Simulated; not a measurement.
**One elementary step**

Start structure (CH₆N₂O, closed shell), relaxed at PBE0-D4/def2-TZVP:

```tsv
atom	x (Å)	y (Å)	z (Å)
H1	-0.1629	0.6418	0.5857
N2	0.6071	0.2281	1.1176
C3	1.2253	-0.8506	0.6143
H4	2.0448	-1.2265	1.2561
O5	0.9435	-1.3908	-0.4375
H6	-0.7446	-0.2070	-1.2647
N7	-1.3162	0.6064	-1.0412
H8	0.9015	0.6163	1.9945
H9	-1.2146	1.2723	-1.7969
H10	-2.2841	0.3100	-1.0277
```

The step: CH₃NO ([NH2][CH][O]) + NH₃ → CH₃NO ([NH][CH][OH]) + NH₃; bonds formed: H1–N7, O5–H6; bonds broken: H1–N2, H6–N7. Program: an electronic-structure code. Basis: def2-TZVPP and def2-QZVPP. Cores are frozen in the correlated methods. Extrapolation: Hartree–Fock as exp(−7.88 √X), correlation as X^−2.97. Energies below are by CCSD(T) at an estimated basis limit (MP2 extrapolated from triple and quadruple zeta, plus CCSD(T) − MP2 in triple zeta).

Q: What are the electronic barrier and the energy of the step, from the start structure to the end structure? (An estimate is asked for; the value comes from the calculation.)

A: By the calculation: Barrier 89.3 kJ/mol; step energy 34.4 kJ/mol (uphill); reverse barrier, their difference, 54.9 kJ/mol. Barrier and step energy count from the start structure, the reverse barrier from the end structure.

The saddle point: One imaginary mode of 641i cm⁻¹.
| pair | start (Å) | saddle (Å) | end (Å) |
| --- | --- | --- | --- |
| H1–N7 | 1.99 | 1.13 | 1.02 |
| O5–H6 | 2.22 | 1.45 | 1.01 |
| H1–N2 | 1.02 | 1.53 | 2.24 |
| H6–N7 | 1.02 | 1.13 | 1.71 |

Zero-point energy (harmonic, PBE0-D4): ZPE is 219.9 kJ/mol at the start and 211.8 kJ/mol at the saddle, so the barrier goes from 89.3 to 81.2 kJ/mol.

The T1 diagnostic stays at or below 0.015.

Labels in which every atom is bracketed show which atoms are joined, not bond orders.

For scale, one of the runs: CCSD(T)/def2-TZVPP, 208 basis functions (an equivalent command: `dft run in.yaml --threads 4`). The run took 44 s on 4 CPU threads (shared host), with 3 GiB of host memory at its peak.
